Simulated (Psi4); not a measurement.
# OF (Oxygen monofluoride): a chain of runs

Aim: a geometry optimisation (UB3LYP/6-31G*), then vibrational wavenumbers, then a single-point energy (UMP2/cc-pVTZ) of OF (Oxygen monofluoride). 

The calculation is run with Psi4 1.11.

### Step 1. Starting point

OF: 2 atoms, total charge 0, spin state doublet. SMILES: `[O]F`. All atoms were displaced at random from a relaxed shape. The run starts from this shape.

Bond lengths: O1–F2 1.396 Å.

### Step 2. A geometry optimisation at UB3LYP/6-31G(d) (density fitting, Cartesian functions) (run 1)

Input file fo.xyz:

```xyz
2
FO
O     -0.018295    -0.093663    -0.021391
F      0.050100     0.046011     1.365731
```

Input file run.py:

```python
import psi4

psi4.set_memory(1600000000)
psi4.set_num_threads(1)
psi4.set_output_file('output.dat', False)

with open('fo.xyz') as f:
    atoms = ''.join(f.readlines()[2:])
molecule = psi4.geometry('0 2\n' + atoms + '')

psi4.set_options({
    'basis': '6-31G*',
    'reference': 'uks',
    'geom_maxiter': 60,
})

e, wfn = psi4.optimize("B3LYP", return_wfn=True)
print(f'B3LYP energy: {e:.10f} Eh')
molecule.save_xyz_file('final.xyz', False)
```

Launch:

```
$ python run.py
```

output.dat:

```text
Psi4 1.11 release

gradient() will perform analytic gradient computation.

   => Loading Basis Set <=

    Name: 6-31G*
    Role: ORBITAL
    Keyword: BASIS

         ---------------------------------------------------------
                                   SCF
                              UKS Reference
                        1 Threads,   1525 MiB Core
         ---------------------------------------------------------

  ==> Geometry <==

    Molecular point group: c2v
    Full point group: C_inf_v

    Geometry (in Angstrom), charge = 0, multiplicity = 2:

       Center              X                  Y                   Z               Mass
    ------------   -----------------  -----------------  -----------------  -----------------
         O            0.000000000000    -0.000000000000    -0.757808097437    15.994914619570
         F            0.000000000000     0.000000000000     0.638004979298    18.998403162730

  Running in c2v symmetry.

  Rotational constants: A = ************  B =      0.99639  C =      0.99639 [cm^-1]
  Rotational constants: A = ************  B =  29870.93170  C =  29870.93170 [MHz]
  Nuclear repulsion =   27.296462401224485

  Charge       = 0
  Multiplicity = 2
  Electrons    = 17
  Nalpha       = 9
  Nbeta        = 8

  ==> Algorithm <==

  SCF Algorithm Type is DF.
  DIIS enabled.
  MOM disabled.
  Fractional occupation disabled.
  Guess Type is SAD.
  Energy threshold   = 1.00e-08
  Density threshold  = 1.00e-08
  Integral threshold = 1.00e-12

  ==> Primary Basis <==

  Basis Set: 6-31G*
    Blend: 6-31G*
    Number of shells: 12
    Number of basis functions: 30
    Number of Cartesian functions: 30
    Spherical Harmonics?: false
    Max angular momentum: 2

  ==> DFT Potential <==

   => LibXC <=

    Version 7.1.2

   => Composite Functional: B3LYP <=

    B3LYP Hyb-GGA Exchange-Correlation Functional

    Deriv               =              1
    GGA                 =           TRUE
    Meta                =          FALSE

    Exchange Hybrid     =           TRUE
    MP2 Hybrid          =          FALSE

   => Exchange Functionals <=

    0.0800   Slater exchange
    0.7200         Becke 88

   => Exact (HF) Exchange <=

    0.2000               HF

   => Correlation Functionals <=

    0.1900   Vosko, Wilk & Nusair (VWN5_RPA)
    0.8100   Lee, Yang & Parr

   => LibXC Density Thresholds  <==

    XC_HYB_GGA_XC_B3LYP:  1.00E-15

   => Molecular Quadrature <=

    Radial Scheme          =       TREUTLER
    Pruning Scheme         =           NONE
    Nuclear Scheme         =       TREUTLER

    Blocking Scheme        =         OCTREE
    BS radius alpha        =              1
    Pruning alpha          =              1
    Radial Points          =             75
    Spherical Points       =            302
    Total Points           =          42418
    Total Blocks           =            375
    Max Points             =            256
    Max Functions          =             30
    Weights Tolerance      =       1.00E-15

   => Loading Basis Set <=

    Name: (6-31G* AUX)
    Role: JKFIT
    Keyword: DF_BASIS_SCF

  ==> Integral Setup <==

  DFHelper Memory: AOs need 0.001 GiB; user supplied 1.082 GiB.
  SCF_SUBTYPE=INCORE selected. In-core MEM_DF algorithm will be used.
  Using in-core AOs.

  ==> MemDFJK: Density-Fitted J/K Matrices <==

    J tasked:                   Yes
    K tasked:                   Yes
    wK tasked:                   No
    Memory [MiB]:              1107
    Algorithm:                 Core
    Schwarz Cutoff:           1E-12
    Mask sparsity (%):       0.0000
    Fitting Condition:        1E-10

   => Auxiliary Basis Set <=

  Basis Set: (6-31G* AUX)
    Blend: CC-PVDZ-JKFIT
    Number of shells: 48
    Number of basis functions: 162
    Number of Cartesian functions: 162
    Spherical Harmonics?: false
    Max angular momentum: 3

  Cached 100.0% of DFT collocation blocks in 0.036 [GiB].

  Minimum eigenvalue in the overlap matrix is 7.8970176096E-03.
  Reciprocal condition number of the overlap matrix is 1.8307695196E-03.
    Using symmetric orthogonalization.

  ==> Pre-Iterations <==

  SCF Guess: Superposition of Atomic Densities via on-the-fly atomic UHF (no occupation information).

   -------------------------
    Irrep   Nso     Nmo
   -------------------------
     A1        16      16
     A2         2       2
     B1         6       6
     B2         6       6
   -------------------------
    Total      30      30
   -------------------------

  ==> Iterations <==

                           Total Energy        Delta E     RMS |[F,P]|

   @DF-UKS iter SAD:  -174.41434802453119   -1.74414e+02   0.00000e+00
   @DF-UKS iter   1:  -174.84186413806466   -4.27516e-01   1.28030e-02 DIIS/ADIIS
   @DF-UKS iter   2:  -174.79219986477796    4.96643e-02   2.49205e-02 DIIS/ADIIS
   @DF-UKS iter   3:  -174.86705855585075   -7.48587e-02   2.80996e-03 DIIS/ADIIS
   @DF-UKS iter   4:  -174.86808708124727   -1.02853e-03   1.27870e-03 DIIS/ADIIS
   @DF-UKS iter   5:  -174.86834065647258   -2.53575e-04   3.36014e-04 DIIS/ADIIS
   @DF-UKS iter   6:  -174.86837142339570   -3.07669e-05   1.18134e-04 DIIS/ADIIS
   @DF-UKS iter   7:  -174.86837826722100   -6.84383e-06   2.98311e-05 DIIS
   @DF-UKS iter   8:  -174.86837894359493   -6.76374e-07   1.04594e-05 DIIS
   @DF-UKS iter   9:  -174.86837901014155   -6.65466e-08   1.28391e-06 DIIS
   @DF-UKS iter  10:  -174.86837901149644   -1.35489e-09   1.67448e-07 DIIS
   @DF-UKS iter  11:  -174.86837901150355   -7.10543e-12   8.13522e-08 DIIS
   @DF-UKS iter  12:  -174.86837901150429   -7.38964e-13   2.13118e-09 DIIS
  Energy and wave function converged.

  ==> Post-Iterations <==

[... 7 lines left out ...]
   @S^2 Observed:                7.527667009E-01
[... 39 lines left out ...]
    Final Occupation by Irrep:
[... 11 lines left out ...]
    One-Electron Energy =                -296.6090133246793812
[... 2 lines left out ...]
    Empirical Dispersion Energy =           0.0000000000000000
[... 25 lines left out ...]
 Dipole X            :          0.0000000           -0.0000000           -0.0000000
[... 72 lines left out ...]
    Weights Tolerance      =       1.00E-15
[... 40 lines left out ...]
	   Step    Total Energy     Delta E     Max Force     RMS Force      Max Disp      RMS Disp   ~
[... 116 lines left out ...]
                           Total Energy        Delta E     RMS |[F,P]|
[... 3 lines left out ...]
   @DF-UKS iter   2:  -174.86906305810987    2.69561e-04   1.99019e-03 DIIS/ADIIS
[... 2 lines left out ...]
   @DF-UKS iter   5:  -174.86952829027774   -3.33079e-07   1.92013e-05 DIIS
[... 2 lines left out ...]
   @DF-UKS iter   8:  -174.86952840346899   -6.69075e-10   1.94132e-07 DIIS
[... 2 lines left out ...]
  Energy and wave function converged.
[... 10 lines left out ...]
   @S^2 Observed:                7.525050455E-01
[... 3 lines left out ...]
    Final Occupation by Irrep:
[... 11 lines left out ...]
    One-Electron Energy =                -297.8929298742335732
[... 2 lines left out ...]
    Empirical Dispersion Energy =           0.0000000000000000
[... 25 lines left out ...]
 Dipole X            :          0.0000000            0.0000000            0.0000000
[... 41 lines left out ...]
    Weights Tolerance      =       1.00E-15
[... 40 lines left out ...]
	   Step    Total Energy     Delta E     Max Force     RMS Force      Max Disp      RMS Disp
[... 82 lines left out ...]
                           Total Energy        Delta E     RMS |[F,P]|
[... 3 lines left out ...]
   @DF-UKS iter   2:  -174.86953687444989    2.33494e-05   5.81333e-04 DIIS/ADIIS
[... 2 lines left out ...]
   @DF-UKS iter   5:  -174.86957636333864   -2.25217e-08   4.81737e-06 DIIS
[... 2 lines left out ...]
   @DF-UKS iter   8:  -174.86957636977630   -4.02451e-11   4.71435e-08 DIIS
[... 2 lines left out ...]
  Energy and wave function converged.
[... 10 lines left out ...]
   @S^2 Observed:                7.524524871E-01
[... 3 lines left out ...]
    Final Occupation by Irrep:
[... 11 lines left out ...]
    One-Electron Energy =                -298.2571250328007864
[... 2 lines left out ...]
    Empirical Dispersion Energy =           0.0000000000000000
[... 25 lines left out ...]
 Dipole X            :          0.0000000            0.0000000            0.0000000
[... 41 lines left out ...]
    Weights Tolerance      =       1.00E-15
[... 40 lines left out ...]
	   Step    Total Energy     Delta E     Max Force     RMS Force      Max Disp      RMS Disp
[... 82 lines left out ...]
                           Total Energy        Delta E     RMS |[F,P]|
[... 3 lines left out ...]
   @DF-UKS iter   2:  -174.86957651298613    4.57002e-07   8.07016e-05 DIIS
[... 2 lines left out ...]
   @DF-UKS iter   5:  -174.86957727404763   -4.16577e-10   6.38669e-07 DIIS
[... 2 lines left out ...]
   @DF-UKS iter   8:  -174.86957727415989   -6.82121e-13   6.35082e-09 DIIS
[... 10 lines left out ...]
   @S^2 Expected:                7.500000000E-01
[... 2 lines left out ...]
   @S   Observed:                5.000000000E-01
[... 1 line left out ...]
    Orbital Energies [Eh]
    ---------------------

    Alpha Occupied:

       1A1   -24.797823     2A1   -19.313578     3A1    -1.316454
       4A1    -0.949680     5A1    -0.561504     1B2    -0.550279
       1B1    -0.516153     2B2    -0.383931     2B1    -0.330320

    Alpha Virtual:

       6A1    -0.021937     7A1     0.708186     8A1     0.762535
       3B2     0.801774     3B1     0.842442     9A1     1.080302
       4B2     1.158114     4B1     1.174895     5B2     1.483018
       5B1     1.509301    10A1     1.558336     1A2     1.615575
      11A1     1.615617    12A1     1.899461     2A2     1.899523
      13A1     2.124105     6B2     2.428363     6B1     2.457933
      14A1     2.999017    15A1     3.284154    16A1     3.798326

    Beta Occupied:

       1A1   -24.792001     2A1   -19.290380     3A1    -1.295910
       4A1    -0.894129     5A1    -0.543553     1B1    -0.507116
       1B2    -0.483443     2B1    -0.309946

    Beta Virtual:

       2B2    -0.177496     6A1     0.001423     7A1     0.723510
       8A1     0.773953     3B1     0.855082     3B2     0.882099
       9A1     1.086759     4B1     1.178242     4B2     1.183033
       5B2     1.511431     5B1     1.512323    10A1     1.564340
       1A2     1.648400    11A1     1.651338     2A2     1.927464
      12A1     1.930032    13A1     2.143230     6B1     2.462903
       6B2     2.463818    14A1     3.016952    15A1     3.313907
      16A1     3.807453

    Final Occupation by Irrep:
             A1    A2    B1    B2
    DOCC [     5,    0,    2,    1 ]
    SOCC [     0,    0,    0,    1 ]
    NA   [     5,    0,    2,    2 ]
    NB   [     5,    0,    2,    1 ]

  @DF-UKS Final Energy:  -174.86957727415989

   => Energetics <=

    Nuclear Repulsion Energy =             28.1290454682777060
    One-Electron Energy =                -298.2074568252870677
    Two-Electron Energy =                 110.4686120980433799
    DFT Exchange-Correlation Energy =     -15.2597780151938736
    Empirical Dispersion Energy =           0.0000000000000000
    VV10 Nonlocal Energy =                  0.0000000000000000
    Total Energy =                       -174.8695772741598944

  UHF NO Occupations:
  HONO-2 :    1 B2 1.9995790
  HONO-1 :    5 A1 1.9994798
  HONO-0 :    2 B2 1.0000000
  LUNO+0 :    6 A1 0.0005202
  LUNO+1 :    3 B2 0.0004210
  LUNO+2 :    7 A1 0.0002161
  LUNO+3 :    3 B1 0.0000592

Computation Completed

Properties will be evaluated at   0.000000,   0.000000,   0.000000 [a0]

Properties computed using the SCF density matrix

 Multipole Moments:

 ------------------------------------------------------------------------------------
     Multipole            Electronic (a.u.)      Nuclear  (a.u.)        Total (a.u.)
 ------------------------------------------------------------------------------------

 L = 1.  Multiply by 2.5417464519 to convert [e a0] to [Debye]
 Dipole X            :          0.0000000            0.0000000            0.0000000
 Dipole Y            :          0.0000000            0.0000000            0.0000000
 Dipole Z            :          0.6246621           -0.5875838            0.0370783
 Magnitude           :                                                    0.0370783

 ------------------------------------------------------------------------------------

	total time  =          1 seconds =       0.02 minutes

         ------------------------------------------------------------
                                   SCF GRAD
         ------------------------------------------------------------

  ==> Geometry <==

    Molecular point group: c2v
    Full point group: C_inf_v

    Geometry (in Angstrom), charge = 0, multiplicity = 2:

       Center              X                  Y                   Z               Mass
    ------------   -----------------  -----------------  -----------------  -----------------
         O            0.000000000000     0.000000000000    -0.735377965895    15.994914619570
         F            0.000000000000    -0.000000000000     0.619120863836    18.998403162730

  Nuclear repulsion =   28.129045468277706

   => Molecular Quadrature <=

    Radial Scheme          =       TREUTLER
    Pruning Scheme         =           NONE
    Nuclear Scheme         =       TREUTLER

    Blocking Scheme        =         OCTREE
    BS radius alpha        =              1
    Pruning alpha          =              1
    Radial Points          =             75
    Spherical Points       =            302
    Total Points           =          42413
    Total Blocks           =            372
    Max Points             =            253
    Max Functions          =             30
    Weights Tolerance      =       1.00E-15

  -Total Gradient:
     Atom            X                  Y                   Z
    ------   -----------------  -----------------  -----------------
       1        0.000000000000    -0.000000000000    -0.000121335154
       2       -0.000000000000     0.000000000000     0.000115822173

	total time  =          0 seconds =       0.00 minutes

    			-----------------------------------------

    			 OPTKING 3.0: for geometry optimizations

    			        with contributions from

    			-----------------------------------------

	                            ===> Fragment 1 <==

	 Z (Atomic Numbers)          Masses                          Geom
	       8.000000            15.994915          0.00000000  0.00000000 -1.38966295
	       9.000000            18.998403          0.00000000 -0.00000000  1.16996887

	 - Coordinate -           - BOHR/RAD -       - ANG/DEG -
	 R(1,2)           =         2.559632           1.354499

	        --- Internal Coordinate Step in ANG or DEG, aJ/ANG or AJ/DEG ---
	-------------------------------------------------------------------------------
	           Coordinate      Previous         Force          Change          New
	           ----------      --------        ------          ------        ------
	               R(1,2)       1.35450       -0.00098       -0.00017       1.35433
	-------------------------------------------------------------------------------

	                                 ==> Convergence Check <==

	Measures of convergence in internal coordinates in au.

	Criteria marked as inactive (o), active & met (*), and active & unmet ( ).

	----------------------------------------------------------------------------------------------
	   Step    Total Energy     Delta E     Max Force     RMS Force      Max Disp      RMS Disp
	----------------------------------------------------------------------------------------------
	  Convergence Criteria     1.00e-06 *    3.00e-04 *             o    1.20e-03 *             o
	----------------------------------------------------------------------------------------------
	     4    -174.86957727   -9.04e-07 *    1.19e-04 *    1.19e-04 o    3.17e-04 *    3.17e-04 o  ~
	----------------------------------------------------------------------------------------------

Next Geometry in Ang
	Fragment 1 (Ang)

	    O   0.0000000000   0.0000000000  -0.7352940882
	    F   0.0000000000  -0.0000000000   0.6190369861

    Final optimized geometry and variables:
    Molecular point group: c2v
    Full point group: C_inf_v

    Geometry (in Angstrom), charge = 0, multiplicity = 2:

    O            0.000000000000     0.000000000000    -0.735377965895
    F           -0.000000000000     0.000000000000     0.619120863836

[set-up sections that repeat, and orbital energies of the middle runs, are left out above]
```

On the terminal:

```text
Optimizer: Optimization complete!
B3LYP energy: -174.8695772742 Eh
```

Wall time 4.8 s (1 thread of Intel Xeon 6975P-C (Granite Rapids), shared host); peak memory 0.26 GiB.

Steps, from the record of the run:

| step | energy from the first frame kept (eV) | largest force (eV/Å) |
| --- | --- | --- |
| 0 | 0.0000 | 1.5078 |
| 1 | -0.0313 | 0.3261 |
| 2 | -0.0326 | 0.0457 |
| 3 | -0.0326 | 0.0062 |

After the run. Bond lengths: O1–F2 1.354 Å.

[end of part 1 of 2]
